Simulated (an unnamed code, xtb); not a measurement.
## C3H2ClNO: which of two isomers lies lower

Structure I: `Clc1ncco1`, a singlet. Structure II: `Clc1cnco1`, a singlet. Both are isolated molecules in the gas phase, relaxed with B3LYP-D3(BJ)/def2-SVP.

Runs give these differences E(II) − E(I): GFN2-xTB +0.042 eV; HF/STO-3G −0.017 eV (at GFN2-xTB geometries); r2SCAN-D4/def2-SVP +0.030 eV (at GFN2-xTB geometries).

Task: Estimate E(II) − E(I) at the level CCSD(T)/def2-SVP + ΔMP2/def2-TZVPP.

Result: Too close to call at this level: CCSD(T)/def2-SVP + ΔMP2/def2-TZVPP gives E(II) − E(I) = +0.016 eV.

How the difference moves with the method:

```csv
level,geometry,E(II) − E(I) (eV),departure from the last row (eV),"job, with rough time for the two"
GFN2-xTB,GFN2-xTB,+0.042,+0.027,optimisation
HF/STO-3G,GFN2-xTB,−0.017,−0.033,"single point, 1.5 s"
r2SCAN-D4/def2-SVP,GFN2-xTB,+0.030,+0.014,"single point, 4.5 s"
B3LYP-D3(BJ)/def2-SVP,B3LYP-D3(BJ)/def2-SVP,+0.026,+0.010,"optimisation, 47 s"
HF/def2-SVP,B3LYP-D3(BJ)/def2-SVP,+0.042,+0.026,part of the CCSD(T) run
MP2/def2-SVP,B3LYP-D3(BJ)/def2-SVP,+0.025,+0.009,part of the CCSD(T) run
CCSD(T)/def2-SVP,B3LYP-D3(BJ)/def2-SVP,+0.024,+0.008,single point
CCSD(T)/def2-SVP + ΔMP2/def2-TZVPP,B3LYP-D3(BJ)/def2-SVP,+0.016,,"single point, 46 s"
```

As drawn, both hold the same kinds of bond in the same numbers.

The largest departure from CCSD(T)/def2-SVP + ΔMP2/def2-TZVPP is that of HF/STO-3G, 0.033 eV. The last row adds to CCSD(T) the change of the MP2 difference between the two basis sets, here −0.008 eV.

With harmonic frequencies from B3LYP-D3(BJ)/def2-SVP (ideal gas, rigid rotor, one conformer each, 298.15 K, 1 atm): on the last row, ΔE + ΔZPE = +0.018, ΔH = +0.019, ΔG = +0.017 eV.

The correlated steps freeze 10 core orbitals. Programs: unnamed code, xtb 6.7.1; the last row on 2 threads of Intel(R) Xeon(R) Processor @ 2.70GHz on a shared host.
